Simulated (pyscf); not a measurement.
# Routes from methane (CH₄) + F–Ga(F)–Cl

Candidate steps break at most two bonds and form at most two, but a saddle found can join other species than the candidate's: row 2 breaks three bonds and forms three. Each was searched with GFN2-xTB (tblite) first. Single points on ωB97X-D3(BJ)/def2-SVP structures (PySCF, gas phase). Energies: ωB97M-D3(BJ)/def2-TZVP, kJ/mol, from the separated reactants, singlet surface; ΔG‡ with ideal gas, 1 atm, RRHO with modes under 100 cm⁻¹ raised to 100, one conformer, R ln 2 for chiral ones without a mode under 150 cm⁻¹.

```csv
products,type,ΔE‡,ΔE,ΔG‡ 298 K,ΔG‡ 900 K,ν‡ (cm⁻¹)
H₃C–Ga(F)–F + HCl,four-centre exchange,165.1,+97.6,192.2,267.9,1219i
F–CH₂–Ga(F)–Cl + H₂,multi-bond step,325.8,+211.1,348.1,420.1,610i
```

Row 1: On the reactant side the descent ends in a complex, 24.3 kJ/mol under the separated species and 184.2 kJ/mol under the saddle at ωB97X-D3(BJ)/def2-TZVP. On the product side the descent ends in an adduct with a Cl–Ga contact (not fully relaxed), 42.3 kJ/mol under the separated species and 97.9 kJ/mol under the saddle at ωB97X-D3(BJ)/def2-TZVP. Row 2: On the reactant side the descent ends in a complex, 23.4 kJ/mol under the separated species and 343.9 kJ/mol under the saddle at ωB97X-D3(BJ)/def2-TZVP. 

Plain bond fissions and candidates not yet searched are not listed, and one of them may be faster. Each barrier is that of the saddle found; lower ones may exist. Elements up to Kr have no core potential and no relativistic terms here.
